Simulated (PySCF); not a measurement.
Compound: C₄H₈S.
Geometry (PBE0-D3(BJ)/def2-SVP, Å), atoms numbered from 1 in this order:
```xyz
13
C4H8S angstrom
C      2.191   -0.310   -0.168
S      0.751   -1.198    0.463
C     -0.450    0.116    0.453
C     -1.868   -0.251    0.126
C     -1.067    0.561   -0.844
H      1.995    0.105   -1.168
H      2.496    0.498    0.513
H      3.012   -1.037   -0.239
H     -0.302    0.879    1.225
H     -2.660    0.241    0.697
H     -2.073   -1.294   -0.128
H     -1.303    1.623   -0.958
H     -0.723    0.066   -1.756
```

NICS is the negative of the GIAO shielding at a point without a nucleus: at the ring centre (0) and 1 Å above and below it (1); zz is the component along the ring normal. Level: GIAO PBE0/pcSseg-1 (PySCF, non-relativistic, gas phase) on the PBE0-D3(BJ)/def2-SVP geometry, one conformer.

Ring bond lengths (Å), with Mayer bond orders in brackets: C3–C4 1.500 (0.94), C4–C5 1.497 (0.98), C5–C3 1.503 (0.91).

**Question.** What do the NICS probes read (ppm)?

**Answer.** 
```
    ring                                            type  NICS(0)  NICS(1), two faces  NICS(1)zz, two faces  rms pucker (Å)  centre to ring atoms, mean (Å)
C3–C4–C5  3-membered carbocycle; formal bonds all single    -43.4         -9.0 / -8.3         -24.2 / -20.6            0.00                            0.87
```

**Question.** What can be read from them?

**Answer.** 
- C3–C4–C5: mean NICS(1)zz -22.4 ppm, shielded. C3, C4, C5 have four or more neighbours, so the value isn't read as a sign of a π ring current. The two faces differ by 3.6 ppm, so no symmetry operation interchanges them. NICS(0) lies 35 ppm below the mean NICS(1).

**Question.** What is the mean of the two in-plane components of NICS at the second NICS(1) probe listed for ring C3–C4–C5, 1 Å off the ring?

**Answer.** The isotropic value is a third of the trace: (3 × -8.3 − (-20.6))/2 = -2.2 ppm.

**Question.** Give the inner angles of the rings and the Hirshfeld charges of the ring atoms.

**Answer.** 
- C3–C4–C5: C3 59.8° (-0.057 e), C4 60.2° (-0.088 e), C5 60.0° (-0.092 e); sum 180.0° against 180° for a flat convex ring.

**Question.** What are the shieldings of the ring atoms and their hydrogens in the same run (means over atoms taken as equivalent)?

**Answer.** 
| atoms | environment | σ isotropic (ppm) | principal values of the symmetric part, first atom (ppm) |
| --- | --- | --- | --- |
| C3 | sp3 carbon bound to sulfur | 165.9 | 132.1, 149.4, 216.1 |
| C4 (×2) | three-membered-ring carbon | 175.0 | 146.0, 172.7, 208.4 |
| H9 | methine hydrogen | 29.64 | 21.9, 27.7, 39.3 |
| H10 (×2) | methylene hydrogen | 30.54 | 24.6, 26.0, 40.9 |
| H11 (×2) | methylene hydrogen | 30.84 | 24.6, 28.6, 39.0 |

**Question.** How do the values depend on the level or the medium?

**Answer.** 
```tsv
level	NICS(0), C3–C4–C5	mean NICS(1)zz, C3–C4–C5
PBE0/pcSseg-1, gas	-43.4	-22.4
wB97X-D/pcSseg-2, gas	-44.0	-23.3
```

The geometry is the same throughout.

Wall-clock times with 13 atoms in the input: PBE0/pcSseg-1 NMR shielding, 11 s; wB97X-D/pcSseg-2 NMR shielding, 57 s. They ran on one thread of Arm Neoverse V1. This isn't a like-for-like benchmark. The hosts were shared with other jobs, which can slow a run.
